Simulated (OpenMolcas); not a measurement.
# quartet LiO: a chain of runs

Wanted: the energy (ROHF/STO-3G), then the energy (CASSCF(7,8)/STO-3G), then a single-point energy (CASPT2(7,8)/STO-3G), then the energy, then the energy (SC-NEVPT2(7,8)/STO-3G), then a single-point energy, then a single-point energy (MC-PDFT[tPBE](7,8)/STO-3G) of quartet LiO. 

The results are computed with OpenMolcas 26.06.

### 1 The molecule

The species is LiO (2 atoms), meant as a quartet with charge 0. SMILES of the parent species: `[Li][O]`. The shape comes from GFN2-xTB, which is rough for such elements, and wasn't checked as a minimum. That shape belongs to the parent species and isn't relaxed for this state.

Bond lengths: Li1–O2 1.566 Å.

### 2 The energy at ROHF/STO-3G (run 1)

The input, step1.inp:

```
&GATEWAY
BasLib = $CurrDir
Coord
2
angstrom
Li       0.000000       0.000000       0.000000
O        0.000000       0.000000       1.565800
Basis = STO-3G
Group = NoSym
&SEWARD
&SCF
UHF
Spin = 4
PrOrbitals = 1 1
&RASSCF
FileOrb = $Project.UnaOrb
Spin = 4
Nactel = 3 0 0
Inactive = 4
Ras2 = 3
OutOrbitals = Canonical
OrbListing = Nothing
```

The basis set STO-3G is read from a file made from the Basis Set Exchange's data (not shown).

Command:

```bash
export MOLCAS_MEM=1860
pymolcas step1.inp > step1.log
```

Standard output:

```text
--- Start Module: gateway ---
[...]
--- Stop Module: gateway /rc=_RC_ALL_IS_WELL_ ---
[...]
      Basis functions           10
[...]
--- Start Module: scf ---
[...]
       Convergence after  13 Iterations
[...]
::    Total SCF energy                                -81.1159920015
[...]
      Total spin, S                                     1.5006762899
[...]
--- Stop Module: scf /rc=_RC_ALL_IS_WELL_ ---
--- Start Module: rasscf ---
[...]
      Number of active orbitals                  3
[...]
      Spin quantum number                      1.5
[...]
      Active orbitals                            3
[...]
      Number of CSFs                             1
[...]
      Number of root(s) required                 1
[...]
      Convergence after  7 iterations
[...]
      printout of CI-coefficients larger than  0.05 for root  1
      energy=     -81.114600
      conf/sym  111     Coeff  Weight
             1  uuu   1.00000 1.00000
      Natural orbitals and occupation numbers for root  1
      sym 1:   1.000000   1.000000   1.000000
      ************************************************************************************************************************
      *                                                    Final results                                                     *
[...]
::    RASSCF root number  1 Total energy:    -81.11459967
[...]
      Total electronic charge=   11.000000
      Total            charge=   -0.000000
[...]
      Dipole Moment (debye):
      Origin of the operator (angstrom)=    0.0000    0.0000    1.0884
                   X= -4.3106E-13               Y= -7.2542E-13               Z=  3.8027E+00           Total=  3.8027E+00
      Quadrupole Moment (debye*angstrom):
[...]
--- Stop Module: rasscf /rc=_RC_ALL_IS_WELL_ ---
[...]
```

Wall time 2.2 s (1 thread of Arm Neoverse V1, shared host); peak memory 0.37 GiB.

### 3 A single-point energy at CASSCF(7,8)/STO-3G (run 2)

The input, step2.input:

```
&GATEWAY
  BasLib=$CurrDir
  Coord
  2
  angstrom
  Li       0.000000       0.000000       0.000000
  O        0.000000       0.000000       1.565800
  Basis=STO-3G
  Group=NoSym

&SEWARD

&RASSCF
  FileOrb=$CurrDir/step1.RasOrb
  Spin=4
  Nactel=7 0 0
  Inactive=2
  Ras2=8
  OrbListing=Nothing
  OrbAppear=Compact
```

The basis set STO-3G is read from a file made from the Basis Set Exchange's data (not shown).

Command:

```bash
export MOLCAS_MEM=1860
pymolcas step2.input > step2.log
```

Standard output:

```text
--- Start Module: gateway ---
[...]
--- Stop Module: gateway /rc=_RC_ALL_IS_WELL_ ---
--- Start Module: seward ---
[...]
      Basis functions           10
--- Stop Module: seward /rc=_RC_ALL_IS_WELL_ ---
--- Start Module: rasscf ---
[...]
      Number of active orbitals                  8
[...]
      Spin quantum number                      1.5
[...]
      Active orbitals                            8
[...]
      Number of CSFs                          1344
[...]
      Number of root(s) required                 1
[...]
      Convergence after  7 iterations
[...]
      printout of CI-coefficients larger than  0.05 for root  1
      energy=     -81.122677
      conf/sym  11111111     Coeff  Weight
             1  22uuu000  -0.99519 0.99041
      Natural orbitals and occupation numbers for root  1
      sym 1:   1.998274   1.991302   1.001470   1.001470   0.995070   0.003648   0.003648   0.005118
      ************************************************************************************************************************
      *                                                    Final results                                                     *
[...]
::    RASSCF root number  1 Total energy:    -81.12267673
[...]
      Total electronic charge=   11.000000
      Total            charge=   -0.000000
[...]
      Dipole Moment (debye):
      Origin of the operator (angstrom)=    0.0000    0.0000    1.0884
                   X= -8.0289E-13               Y=  2.2922E-13               Z=  3.8096E+00           Total=  3.8096E+00
      Quadrupole Moment (debye*angstrom):
[...]
--- Stop Module: rasscf /rc=_RC_ALL_IS_WELL_ ---
[...]
```

It took 1.8 s on 1 thread of Arm Neoverse V1, shared host; peak memory 0.37 GiB.

### 4 A single-point energy at CASPT2(7,8)/STO-3G (run 3)

The input, step3.inp:

```
* LiO CASPT2

&GATEWAY
  BASLIB
  $CurrDir
  COORD
  2
  angstrom
  Li       0.000000       0.000000       0.000000
  O        0.000000       0.000000       1.565800
  BASIS
  STO-3G
  GROUP
  NoSym

&SEWARD

&RASSCF
  FILEORB
  $CurrDir/step2.RasOrb
  SPIN
  4
  NACTEL
  7 0 0
  INACTIVE
  2
  RAS2
  8
  ORBLISTING
  Nothing
  ORBAPPEAR
  Compact

&CASPT2
  IPEA
  0.25
  IMAGINARY
  0.1
  FROZEN
  1
```

The basis set STO-3G is read from a file made from the Basis Set Exchange's data (not shown).

Command:

```bash
export MOLCAS_MEM=1860
pymolcas step3.inp > step3.log
```

Standard output:

```text
--- Start Module: gateway ---
[...]
--- Stop Module: gateway /rc=_RC_ALL_IS_WELL_ ---
[...]
      Basis functions           10
[...]
--- Start Module: rasscf ---
[...]
      Number of active orbitals                  8
[...]
      Spin quantum number                      1.5
[...]
      Active orbitals                            8
[...]
      Number of CSFs                          1344
[...]
      Number of root(s) required                 1
[...]
      Convergence after  5 iterations
[...]
      printout of CI-coefficients larger than  0.05 for root  1
      energy=     -81.122677
      conf/sym  11111111     Coeff  Weight
             1  22uuu000  -0.99519 0.99041
      Natural orbitals and occupation numbers for root  1
      sym 1:   1.998275   1.991303   1.001469   1.001469   0.995072   0.003647   0.003647   0.005118
      ************************************************************************************************************************
      *                                                    Final results                                                     *
[...]
::    RASSCF root number  1 Total energy:    -81.12267673
[...]
      Total electronic charge=   11.000000
      Total            charge=   -0.000000
[...]
      Dipole Moment (debye):
      Origin of the operator (angstrom)=    0.0000    0.0000    1.0884
                   X= -8.0164E-13               Y=  2.2872E-13               Z=  3.8096E+00           Total=  3.8096E+00
      Quadrupole Moment (debye*angstrom):
[...]
--- Stop Module: rasscf /rc=_RC_ALL_IS_WELL_ ---
--- Start Module: caspt2 ---
[...]
      E2 (Variational):          -0.0001986843
      Total energy:             -81.1228754109
[...]
      Reference weight:           0.99994
[...]
::    CASPT2 Root  1     Total energy:    -81.12287541
[...]
--- Stop Module: caspt2 /rc=_RC_ALL_IS_WELL_ ---
[...]
```

Wall time 2.3 s (1 thread of Arm Neoverse V1, shared host); peak memory 0.37 GiB.

### 5 A single-point energy at CASPT2[IPEA 0](7,8)/STO-3G (run 4)

The input, step4.input:

```
* LiO CASPT2
&GATEWAY
BasLib=$CurrDir
Coord
2
angstrom
Li       0.000000       0.000000       0.000000
O        0.000000       0.000000       1.565800
Basis=STO-3G
Group=NoSym
&SEWARD
&RASSCF
FileOrb=$CurrDir/step2.RasOrb
Spin=4
Nactel=7 0 0
Inactive=2
Ras2=8
OrbListing=Nothing
OrbAppear=Compact
&CASPT2
IPEA=0
Imaginary=0.1
Frozen=1
```

The basis set STO-3G is read from a file made from the Basis Set Exchange's data (not shown).

Command:

```bash
export MOLCAS_MEM=1860
pymolcas step4.input > step4.log
```

Standard output:

```text
--- Start Module: gateway ---
[...]
--- Stop Module: gateway /rc=_RC_ALL_IS_WELL_ ---
[...]
      Basis functions           10
[...]
--- Start Module: rasscf ---
[...]
      Number of active orbitals                  8
[...]
      Spin quantum number                      1.5
[...]
      Active orbitals                            8
[...]
      Number of CSFs                          1344
[...]
      Number of root(s) required                 1
[...]
      Convergence after  5 iterations
[...]
      printout of CI-coefficients larger than  0.05 for root  1
      energy=     -81.122677
      conf/sym  11111111     Coeff  Weight
             1  22uuu000  -0.99519 0.99041
      Natural orbitals and occupation numbers for root  1
      sym 1:   1.998275   1.991303   1.001469   1.001469   0.995072   0.003647   0.003647   0.005118
      ************************************************************************************************************************
      *                                                    Final results                                                     *
[...]
::    RASSCF root number  1 Total energy:    -81.12267673
[...]
      Total electronic charge=   11.000000
      Total            charge=   -0.000000
[...]
      Dipole Moment (debye):
      Origin of the operator (angstrom)=    0.0000    0.0000    1.0884
                   X= -8.0164E-13               Y=  2.2872E-13               Z=  3.8096E+00           Total=  3.8096E+00
      Quadrupole Moment (debye*angstrom):
[...]
--- Stop Module: rasscf /rc=_RC_ALL_IS_WELL_ ---
--- Start Module: caspt2 ---
[...]
      E2 (Variational):          -0.0002041083
      Total energy:             -81.1228808350
[...]
      Reference weight:           0.99994
[...]
::    CASPT2 Root  1     Total energy:    -81.12288083
[...]
--- Stop Module: caspt2 /rc=_RC_ALL_IS_WELL_ ---
[...]
```

Wall time 2.3 s (1 thread of Arm Neoverse V1, shared host); peak memory 0.37 GiB.

### 6 The energy at SC-NEVPT2(7,8)/STO-3G (run 5)

The input, step5.input:

```
* LiO NEVPT2
>>> EXPORT MOLCAS_PRINT=2

&GATEWAY
 BasLib=$CurrDir
 Coord
 2
 angstrom
 Li       0.000000       0.000000       0.000000
 O        0.000000       0.000000       1.565800
 Basis=STO-3G
 Group=NoSym

&SEWARD

&RASSCF
 FileOrb=$CurrDir/step2.RasOrb
 Spin=4
 Nactel=7 0 0
 Inactive=2
 Ras2=8
 OrbListing=Nothing
 OrbAppear=Compact

&CASPT2
 SC-NEVPT2
 Frozen=1
```

The basis set STO-3G is read from a file made from the Basis Set Exchange's data (not shown).

Command:

```bash
export MOLCAS_MEM=1860
pymolcas step5.input > step5.log
```

Standard output:

```text
--- Start Module: gateway ---
[...]
--- Stop Module: gateway /rc=_RC_ALL_IS_WELL_ ---
[...]
      Basis functions           10
[...]
--- Start Module: rasscf ---
[...]
      Number of active orbitals                  8
[...]
      Spin quantum number                      1.5
[...]
      Active orbitals                            8
[...]
      Number of CSFs                          1344
[...]
      Number of root(s) required                 1
[...]
      Convergence after  5 iterations
[...]
      printout of CI-coefficients larger than  0.05 for root  1
      energy=     -81.122677
      conf/sym  11111111     Coeff  Weight
             1  22uuu000  -0.99519 0.99041
      Natural orbitals and occupation numbers for root  1
      sym 1:   1.998275   1.991303   1.001469   1.001469   0.995072   0.003647   0.003647   0.005118
      ************************************************************************************************************************
      *                                                    Final results                                                     *
[...]
::    RASSCF root number  1 Total energy:    -81.12267673
[...]
      Total electronic charge=   11.000000
      Total            charge=   -0.000000
[...]
      Dipole Moment (debye):
      Origin of the operator (angstrom)=    0.0000    0.0000    1.0884
                   X= -8.0164E-13               Y=  2.2872E-13               Z=  3.8096E+00           Total=  3.8096E+00
      Quadrupole Moment (debye*angstrom):
[...]
--- Stop Module: rasscf /rc=_RC_ALL_IS_WELL_ ---
--- Start Module: caspt2 ---
[...]
      E2 (Variational):          -0.0002037877
[...]
      E2 (Variational):          -0.0002021484
      Total energy:             -81.1228788751
[...]
      Reference weight:           0.99994
[...]
::    SC-NEVPT2 Root  1     Total energy:    -81.12287888
[...]
```

It took 2.9 s on 1 thread of Arm Neoverse V1, shared host; peak memory 0.37 GiB.

### 7 A single-point energy at PC-NEVPT2(7,8)/STO-3G (run 6)

The input, step6.inp:

```
>>> EXPORT MOLCAS_PRINT=2

&GATEWAY
 BasLib=$CurrDir
 Coord
 2
 angstrom
 Li       0.000000       0.000000       0.000000
 O        0.000000       0.000000       1.565800
 Basis=STO-3G
 Group=NoSym

&SEWARD

&RASSCF
 FileOrb=$CurrDir/step2.RasOrb
 Spin=4
 Nactel=7 0 0
 Inactive=2
 Ras2=8
 OrbListing=Nothing
 OrbAppear=Compact

&CASPT2
 PC-NEVPT2
 Frozen=1
```

The basis set STO-3G is read from a file made from the Basis Set Exchange's data (not shown).

Command:

```bash
export MOLCAS_MEM=1860
pymolcas step6.inp > step6.log
```

Standard output:

```text
--- Start Module: gateway ---
[...]
--- Stop Module: gateway /rc=_RC_ALL_IS_WELL_ ---
[...]
      Basis functions           10
[...]
--- Start Module: rasscf ---
[...]
      Number of active orbitals                  8
[...]
      Spin quantum number                      1.5
[...]
      Active orbitals                            8
[...]
      Number of CSFs                          1344
[...]
      Number of root(s) required                 1
[...]
      Convergence after  5 iterations
[...]
      printout of CI-coefficients larger than  0.05 for root  1
      energy=     -81.122677
      conf/sym  11111111     Coeff  Weight
             1  22uuu000  -0.99519 0.99041
      Natural orbitals and occupation numbers for root  1
      sym 1:   1.998275   1.991303   1.001469   1.001469   0.995072   0.003647   0.003647   0.005118
      ************************************************************************************************************************
      *                                                    Final results                                                     *
[...]
::    RASSCF root number  1 Total energy:    -81.12267673
[...]
      Total electronic charge=   11.000000
      Total            charge=   -0.000000
[...]
      Dipole Moment (debye):
      Origin of the operator (angstrom)=    0.0000    0.0000    1.0884
                   X= -8.0164E-13               Y=  2.2872E-13               Z=  3.8096E+00           Total=  3.8096E+00
      Quadrupole Moment (debye*angstrom):
[...]
--- Stop Module: rasscf /rc=_RC_ALL_IS_WELL_ ---
--- Start Module: caspt2 ---
[...]
      E2 (Variational):          -0.0002037877
[...]
      E2 (Variational):          -0.0002021484
      Total energy:             -81.1228788751
[...]
      Reference weight:           0.99994
[...]
::    PC-NEVPT2 Root  1     Total energy:    -81.12288051
[...]
```

Run time: 2.9 s. Hardware: 1 thread of Arm Neoverse V1, shared host; peak memory 0.37 GiB.

### 8 The energy at MC-PDFT[tPBE](7,8)/STO-3G (run 7)

The input, step7.inp:

```
* LiO MC-PDFT
&GATEWAY
BasLib
$CurrDir
Coord
2
angstrom
Li       0.000000       0.000000       0.000000
O        0.000000       0.000000       1.565800
Basis
STO-3G
Group
NoSym
&SEWARD
&RASSCF
FileOrb
$CurrDir/step2.RasOrb
Spin
4
Nactel
7 0 0
Inactive
2
Ras2
8
OrbListing
Nothing
OrbAppear
Compact
&MCPDFT
KSDFT
T:PBE
```

The basis set STO-3G is read from a file made from the Basis Set Exchange's data (not shown).

Command:

```bash
export MOLCAS_MEM=1860
pymolcas step7.inp > step7.log
```

Standard output:

```text
--- Start Module: gateway ---
[...]
--- Stop Module: gateway /rc=_RC_ALL_IS_WELL_ ---
[...]
      Basis functions           10
[...]
--- Start Module: rasscf ---
[...]
      Number of active orbitals                  8
[...]
      Spin quantum number                      1.5
[...]
      Active orbitals                            8
[...]
      Number of CSFs                          1344
[...]
      Number of root(s) required                 1
[...]
      Convergence after  5 iterations
[...]
      printout of CI-coefficients larger than  0.05 for root  1
      energy=     -81.122677
      conf/sym  11111111     Coeff  Weight
             1  22uuu000  -0.99519 0.99041
      Natural orbitals and occupation numbers for root  1
      sym 1:   1.998275   1.991303   1.001469   1.001469   0.995072   0.003647   0.003647   0.005118
      ************************************************************************************************************************
      *                                                    Final results                                                     *
[...]
::    RASSCF root number  1 Total energy:    -81.12267673
[...]
      Total electronic charge=   11.000000
      Total            charge=   -0.000000
[...]
      Dipole Moment (debye):
      Origin of the operator (angstrom)=    0.0000    0.0000    1.0884
                   X= -8.0164E-13               Y=  2.2872E-13               Z=  3.8096E+00           Total=  3.8096E+00
      Quadrupole Moment (debye*angstrom):
[...]
--- Stop Module: rasscf /rc=_RC_ALL_IS_WELL_ ---
--- Start Module: mcpdft ---
[...]
::    MCPDFT root number  1 Total energy:    -81.28836886
--- Stop Module: mcpdft /rc=_RC_ALL_IS_WELL_ ---
[...]
```

Run time: 2.1 s. Hardware: 1 thread of Arm Neoverse V1, shared host; peak memory 0.37 GiB.

### 9 Summary of results

```
                                                         quantity         value
                                 run 1, ROHF/STO-3G: total energy  -81.11460 Eh
                                run 1, ROHF/STO-3G: dipole moment        3.80 D
                          run 2, CASSCF(7,8)/STO-3G: total energy  -81.12268 Eh
        run 2, CASSCF(7,8)/STO-3G: dipole moment (CASSCF density)        3.81 D
                          run 3, CASPT2(7,8)/STO-3G: total energy  -81.12288 Eh
        run 3, CASPT2(7,8)/STO-3G: dipole moment (CASSCF density)        3.81 D
                  run 4, CASPT2[IPEA 0](7,8)/STO-3G: total energy  -81.12288 Eh
run 4, CASPT2[IPEA 0](7,8)/STO-3G: dipole moment (CASSCF density)        3.81 D
                       run 5, SC-NEVPT2(7,8)/STO-3G: total energy  -81.12288 Eh
     run 5, SC-NEVPT2(7,8)/STO-3G: dipole moment (CASSCF density)        3.81 D
                       run 6, PC-NEVPT2(7,8)/STO-3G: total energy  -81.12288 Eh
     run 6, PC-NEVPT2(7,8)/STO-3G: dipole moment (CASSCF density)        3.81 D
                   run 7, MC-PDFT[tPBE](7,8)/STO-3G: total energy  -81.28837 Eh
 run 7, MC-PDFT[tPBE](7,8)/STO-3G: dipole moment (CASSCF density)        3.81 D
```
